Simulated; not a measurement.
Start from `FC=C(F)F` and change one atom or group to get `OC(F)=C(F)F`.

PBE0-D4/def2-TZVP geometries, multiplicity 1. Each molecule was computed in one conformer, which needn't be the lowest.

```
                                                                                  property  `FC=C(F)F`
                                            size of the dipole moment (PBE/def2-TZVPP) / D        1.09
                                        size of the dipole moment (ωB97M-V/def2-TZVPP) / D        1.22
ideal-gas entropy at 298 K and 1 bar (rigid rotor, harmonic PBE0-D4/def2-TZVP) / J/(mol·K)         292
                                                      HOMO–LUMO gap (PBE0/def2-TZVPP) / eV        8.16
                                            zero-point energy (PBE0-D4/def2-TZVP) / kJ/mol        78.0
                                                         HOMO energy (PBE/def2-TZVPP) / eV       -6.14
```

Problem. Give the same properties after the change, and the shifts. (Estimate.)

Solution. Computed: 
```tsv
property	`OC(F)=C(F)F`	shift
size of the dipole moment (PBE/def2-TZVPP) / D	1.69	0.60
size of the dipole moment (ωB97M-V/def2-TZVPP) / D	1.73	0.51
ideal-gas entropy at 298 K and 1 bar (rigid rotor, harmonic PBE0-D4/def2-TZVP) / J/(mol·K)	320	28
HOMO–LUMO gap (PBE0/def2-TZVPP) / eV	7.50	-0.66
zero-point energy (PBE0-D4/def2-TZVP) / kJ/mol	89.0	11.0
HOMO energy (PBE/def2-TZVPP) / eV	-5.39	0.75
```

With PBE0 the HOMO rises by 0.73 eV and the LUMO rises by 0.06 eV, so the gap narrows by about 0.67 eV. PBE moves the HOMO by 0.75 eV and ωB97M-V by 0.74 eV. The zero-point energy changes by 11.0 kJ/mol with +3 modes. Dipoles are sizes alone; their direction can turn.

Positive LUMOs are unbound, so they and the gaps depend on the basis.

Wall-clock times of runs on species here (6 to 7 atoms): PBE0-D4/def2-TZVPP single point (2 runs), 1.4 to 3.2 s each; B97M-V/def2-TZVPP single point (2 runs), 3.8 to 10 s each; wB97M-V/def2-TZVPP single point (2 runs), 4.1 to 12 s each; PBE0-D4/def2-TZVP relaxation (2 runs), 12 to 33 s each; PBE0-D4/def2-TZVP vibrational analysis (2 runs), 42 s to 2.1 min each. They ran on 2 threads of Arm Neoverse V1 (where recorded). Some hosts were shared with other jobs. The program was a development build.
